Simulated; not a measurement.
Born–Oppenheimer molecular dynamics of C2H7B (10 atoms, charge 0, multiplicity 1). It goes on from the last frame of an earlier run, with new velocities.

Theory: RKS r2SCAN-D4/def2-SVP.

```json
{
 "ensemble": "NVE (velocity Verlet)",
 "time step": "0.5 fs",
 "steps asked": "150",
 "starting velocities drawn for": "500 K",
 "masses": "H 10 u",
 "seed": "227032"
}
```

Frames 1 fs apart, positions in Å, forces in eV/Å.

Velocities at 60 fs (Å/ps):

```
B -11.16 27.61 -14.41
H 9.14 -1.67 12.68
C 15.75 -1.28 9.80
H -8.39 -1.63 8.87
H 6.79 -1.11 -5.74
H 3.44 -3.11 -2.32
C -26.18 -15.94 2.50
H -1.45 9.09 -8.43
H 7.67 -5.60 3.51
H 7.39 -5.14 -7.77
```

```xyz
10
Properties=species:S:1:pos:R:3:forces:R:3 time_fs=60 energy_less_start_eV=-1.371 T=1824
B -0.026 0.502 -0.204 -0.90 -2.48 -2.02
H -0.387 1.393 0.551 0.88 -0.10 -0.07
C 1.315 -0.082 -0.807 1.74 -1.24 -0.03
H 1.605 -0.378 -1.879 -1.57 0.60 0.76
H 2.178 0.480 -0.569 1.54 1.20 0.60
H 1.612 -1.089 -0.332 -0.95 0.99 -0.04
C -1.257 -0.319 -0.802 -1.09 4.00 3.23
H -1.175 -1.069 -1.506 0.46 -2.53 -1.15
H -2.008 -0.392 0.074 0.39 -0.30 -1.77
H -1.564 0.551 -1.458 -0.50 -0.14 0.48
10
Properties=species:S:1:pos:R:3:forces:R:3 time_fs=61 energy_less_start_eV=-1.331 T=1785
B -0.038 0.528 -0.220 -0.60 -3.30 -1.97
H -0.378 1.392 0.563 0.73 0.09 -0.08
C 1.331 -0.084 -0.798 0.67 -1.10 -0.19
H 1.596 -0.379 -1.869 -1.44 0.58 0.63
H 2.185 0.479 -0.574 1.86 1.40 0.70
H 1.615 -1.091 -0.334 -0.91 0.91 0.09
C -1.283 -0.334 -0.798 -0.10 4.71 2.98
H -1.176 -1.061 -1.515 0.48 -2.75 -1.26
H -2.000 -0.397 0.076 -0.05 -0.37 -1.45
H -1.557 0.546 -1.465 -0.65 -0.17 0.56
10
Properties=species:S:1:pos:R:3:forces:R:3 time_fs=62 energy_less_start_eV=-1.265 T=1722
B -0.050 0.552 -0.237 -0.29 -3.94 -1.75
H -0.367 1.390 0.576 0.62 0.23 -0.14
C 1.348 -0.087 -0.788 -0.31 -0.88 -0.37
H 1.585 -0.380 -1.860 -1.29 0.55 0.48
H 2.195 0.480 -0.579 2.10 1.54 0.77
H 1.617 -1.093 -0.336 -0.85 0.77 0.23
C -1.310 -0.344 -0.792 0.94 4.98 2.22
H -1.177 -1.056 -1.525 0.46 -2.67 -1.10
H -1.992 -0.403 0.078 -0.57 -0.41 -0.97
H -1.550 0.541 -1.472 -0.81 -0.18 0.63
10
Properties=species:S:1:pos:R:3:forces:R:3 time_fs=63 energy_less_start_eV=-1.177 T=1636
B -0.062 0.572 -0.255 0.01 -4.37 -1.39
H -0.356 1.389 0.588 0.52 0.29 -0.26
C 1.364 -0.090 -0.779 -1.14 -0.58 -0.53
H 1.574 -0.380 -1.849 -1.12 0.51 0.30
H 2.206 0.482 -0.583 2.21 1.61 0.80
H 1.618 -1.094 -0.338 -0.78 0.59 0.39
C -1.336 -0.350 -0.784 2.04 4.88 1.01
H -1.177 -1.053 -1.536 0.38 -2.35 -0.69
H -1.985 -0.410 0.078 -1.15 -0.43 -0.33
H -1.544 0.535 -1.479 -0.97 -0.15 0.69
10
Properties=species:S:1:pos:R:3:forces:R:3 time_fs=64 energy_less_start_eV=-1.064 T=1528
B -0.075 0.588 -0.275 0.27 -4.62 -0.88
H -0.345 1.387 0.601 0.46 0.28 -0.43
C 1.380 -0.094 -0.770 -1.75 -0.17 -0.67
H 1.561 -0.380 -1.839 -0.96 0.45 0.11
H 2.220 0.486 -0.586 2.17 1.57 0.79
H 1.619 -1.095 -0.340 -0.70 0.38 0.55
C -1.360 -0.353 -0.775 3.15 4.53 -0.49
H -1.177 -1.053 -1.548 0.24 -1.89 -0.12
H -1.979 -0.417 0.078 -1.76 -0.45 0.42
H -1.540 0.529 -1.484 -1.13 -0.09 0.72
10
Properties=species:S:1:pos:R:3:forces:R:3 time_fs=65 energy_less_start_eV=-0.932 T=1400
B -0.087 0.600 -0.296 0.52 -4.70 -0.28
H -0.333 1.387 0.612 0.41 0.21 -0.66
C 1.394 -0.098 -0.761 -2.14 0.32 -0.78
H 1.547 -0.379 -1.828 -0.79 0.39 -0.10
H 2.235 0.492 -0.589 1.97 1.43 0.75
H 1.619 -1.095 -0.341 -0.62 0.15 0.71
C -1.381 -0.352 -0.767 4.19 4.05 -2.03
H -1.177 -1.054 -1.560 0.06 -1.40 0.49
H -1.975 -0.424 0.079 -2.33 -0.46 1.17
H -1.536 0.524 -1.490 -1.28 0.01 0.73
10
Properties=species:S:1:pos:R:3:forces:R:3 time_fs=66 energy_less_start_eV=-0.796 T=1268
B -0.098 0.608 -0.317 0.75 -4.65 0.38
H -0.321 1.386 0.623 0.36 0.10 -0.93
C 1.407 -0.102 -0.754 -2.31 0.87 -0.85
H 1.532 -0.378 -1.817 -0.63 0.32 -0.31
H 2.253 0.498 -0.591 1.64 1.20 0.68
H 1.618 -1.095 -0.341 -0.54 -0.07 0.86
C -1.400 -0.348 -0.760 5.03 3.50 -3.35
H -1.177 -1.057 -1.572 -0.12 -0.94 1.05
H -1.973 -0.432 0.080 -2.75 -0.48 1.79
H -1.534 0.518 -1.494 -1.44 0.14 0.69
10
Properties=species:S:1:pos:R:3:forces:R:3 time_fs=67 energy_less_start_eV=-0.681 T=1158
B -0.109 0.611 -0.337 1.00 -4.48 1.06
H -0.308 1.385 0.633 0.31 -0.03 -1.22
C 1.418 -0.104 -0.747 -2.32 1.43 -0.88
H 1.517 -0.377 -1.807 -0.48 0.25 -0.52
H 2.272 0.506 -0.592 1.20 0.89 0.59
H 1.617 -1.095 -0.341 -0.47 -0.27 0.98
C -1.414 -0.341 -0.756 5.55 2.92 -4.21
H -1.176 -1.061 -1.582 -0.28 -0.55 1.50
H -1.973 -0.440 0.083 -2.93 -0.47 2.11
H -1.532 0.512 -1.498 -1.59 0.31 0.59
10
Properties=species:S:1:pos:R:3:forces:R:3 time_fs=68 energy_less_start_eV=-0.609 T=1089
B -0.119 0.611 -0.357 1.26 -4.23 1.72
H -0.296 1.385 0.642 0.26 -0.16 -1.49
C 1.427 -0.106 -0.740 -2.20 1.94 -0.87
H 1.502 -0.375 -1.797 -0.34 0.19 -0.72
H 2.292 0.515 -0.592 0.72 0.55 0.50
H 1.615 -1.095 -0.340 -0.41 -0.42 1.06
C -1.424 -0.331 -0.756 5.68 2.28 -4.48
H -1.176 -1.065 -1.591 -0.40 -0.23 1.83
H -1.976 -0.449 0.089 -2.84 -0.43 2.03
H -1.533 0.507 -1.501 -1.73 0.53 0.42
10
Properties=species:S:1:pos:R:3:forces:R:3 time_fs=69 energy_less_start_eV=-0.585 T=1065
B -0.128 0.607 -0.375 1.57 -3.91 2.32
H -0.283 1.384 0.650 0.19 -0.30 -1.74
C 1.434 -0.107 -0.735 -2.00 2.33 -0.82
H 1.486 -0.373 -1.788 -0.22 0.13 -0.90
H 2.313 0.524 -0.592 0.22 0.20 0.41
H 1.613 -1.096 -0.337 -0.36 -0.48 1.11
C -1.429 -0.320 -0.759 5.43 1.55 -4.16
H -1.177 -1.070 -1.599 -0.47 0.02 2.04
H -1.982 -0.458 0.096 -2.48 -0.33 1.56
H -1.535 0.502 -1.503 -1.87 0.79 0.18
10
Properties=species:S:1:pos:R:3:forces:R:3 time_fs=70 energy_less_start_eV=-0.596 T=1075
B -0.136 0.599 -0.391 1.91 -3.51 2.86
H -0.269 1.383 0.656 0.13 -0.42 -1.95
C 1.440 -0.105 -0.730 -1.76 2.56 -0.74
H 1.470 -0.371 -1.780 -0.10 0.08 -1.05
H 2.334 0.534 -0.592 -0.26 -0.12 0.33
H 1.611 -1.097 -0.334 -0.33 -0.45 1.10
C -1.430 -0.307 -0.765 4.87 0.71 -3.38
H -1.178 -1.074 -1.604 -0.50 0.22 2.15
H -1.991 -0.467 0.105 -1.94 -0.16 0.80
H -1.539 0.498 -1.506 -2.00 1.09 -0.12
10
Properties=species:S:1:pos:R:3:forces:R:3 time_fs=71 energy_less_start_eV=-0.621 T=1099
B -0.142 0.588 -0.404 2.30 -3.05 3.32
H -0.256 1.382 0.660 0.05 -0.54 -2.11
C 1.444 -0.101 -0.725 -1.51 2.61 -0.64
H 1.453 -0.369 -1.773 0.00 0.04 -1.16
H 2.355 0.543 -0.591 -0.70 -0.40 0.26
H 1.608 -1.098 -0.329 -0.31 -0.32 1.04
C -1.427 -0.294 -0.774 4.11 -0.20 -2.34
H -1.179 -1.078 -1.607 -0.50 0.38 2.17
H -2.001 -0.477 0.114 -1.31 0.07 -0.08
H -1.545 0.495 -1.508 -2.13 1.41 -0.46
```

Of the whole run (75 fs, mean temperature of the second half 1367 K): The conserved energy stayed within 0.27 meV per atom of its start (net change -0.074 meV per atom), so the integration is sound. The kinetic energy rose, since the run started high on the potential surface and went downhill. A run of 0.075 ps of so small a system gives no equilibrium averages.

Run time: 12 min on 1 thread of Arm Neoverse N1 (shared host), peak memory 0.14 GiB.
